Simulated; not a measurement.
Relaxing MgSi

The calculation used DFT PBE, scalar-relativistic, plane waves, PAW. Cutoff 420 eV, Γ-centred k mesh, Gaussian smearing, no spin polarisation in the final step.

The start puts MgSi on the wurtzite structure type (P6_3mc, No. 186), with Mg in place of Zn, Si in place of O, at a guessed volume.

```yaml
crystal:
  lattice:
    - [3.87193, 0.00000, 0.00000]
    - [-1.93597, 3.35319, 0.00000]
    - [0.00000, 0.00000, 6.20077]
  atoms:
    - { symbol: Mg, position: [0.33333, 0.66667, 0.00000] }
    - { symbol: Mg, position: [0.66667, 0.33333, 0.50000] }
    - { symbol: Si, position: [0.33333, 0.66667, 0.38210] }
    - { symbol: Si, position: [0.66667, 0.33333, 0.88210] }
```

Cell and atoms relax at zero pressure; the relaxation can't lower the symmetry of the start. After a coarse first stage the cell is made exact in the group found at 0.06 Å.

Formation energies are uncorrected and refer to the elements' standard structures at the same level.

Question: What does it relax into?

Answer: It ends in P6_3/mmc (No. 194). Conventional cell: a = 4.672 Å, c = 5.386 Å. Mg has 5 Si at 2.69–2.70 Å; Si has 5 Mg at 2.69–2.70 Å.

```cif
data_structure
_symmetry_space_group_name_H-M 'P6_3/mmc'
_symmetry_Int_Tables_number 194
_cell_length_a 4.6721
_cell_length_b 4.6721
_cell_length_c 5.3855
_cell_angle_alpha 90.000
_cell_angle_beta 90.000
_cell_angle_gamma 120.000
_cell_volume 101.81
loop_
_atom_site_label
_atom_site_type_symbol
_atom_site_symmetry_multiplicity
_atom_site_Wyckoff_symbol
_atom_site_fract_x
_atom_site_fract_y
_atom_site_fract_z
_atom_site_occupancy
Mg1 Mg 2 d 0.33333 0.66667 0.75000 1
Si1 Si 2 c 0.33333 0.66667 0.25000 1
```

Question: What are its volume, energy, density and gap?

Answer: The volume per atom is 25.45 Å³. The density is 1.71 g/cm³. The energy over the elements is 0.53 eV/atom. The gap on the 12×12×10 mesh is 0 eV (a metal).

The final run used a 12×12×10 mesh on its 4-atom cell and 0.10 eV smearing. For metals, differences of a few meV/atom aren't resolved. Symmetry constrained the relaxation, so the result can be a saddle point. The steps took about 70 core-seconds in all.

Cost: 3 runs of about 1.2 core-minutes in all, on Arm Neoverse V1 (shared hosts).